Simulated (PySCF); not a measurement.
Molecule: N-Methylpyrrole, C₅H₇N.

Bonds (- single, = double, # triple, : aromatic): C1-N2 1.439 Å, N2:C3 1.368 Å, C3:C4 1.379 Å, C4:C5 1.420 Å, C5:C6 1.379 Å, C6:N2 1.368 Å. C1 carries H7, H8, H9; C3 carries H10; C4 carries H11; C5 carries H12; C6 carries H13.

Geometry PBE0-D3(BJ)/def2-SVP throughout; GIAO in PySCF, gas phase, one conformer, non-relativistic; equivalent atoms averaged; functional PBE0.

For orientation, STO-3G gives these shifts δ (against TMS, NH3 at the same level): C3/C6 104.0, C4/C5 98.5, C1 38.4, N2 84.2, H11/H12 5.38, H10/H13 5.31, H7/H8/H9 2.75 ppm.

A run gave: C3/C6 122.4, C4/C5 113.3, C1 36.0, N2 173.0, H11/H12 6.29, H10/H13 6.57, H7/H8/H9 3.56 ppm (shifts δ (against TMS, NH3 at the same level)).

Problem. Which basis set was used in that run?
A. cc-pVTZ
B. cc-pVDZ
C. IGLO-III
D. 6-31G
E. def2-SVP

Solution. A. C3/C6 tells them apart best: cc-pVTZ gives 122.4, def2-SVP gives 117.0, IGLO-III gives 126.9, 6-31G gives 116.4, cc-pVDZ gives 118.3 ppm.

Cost: 6 timed runs behind this (inputs of 13 atoms) took 2.3 to 30 s of wall time each (median 8.1 s), on one thread of Arm Neoverse V2 (where recorded). Some hosts were shared, so the times are rough.
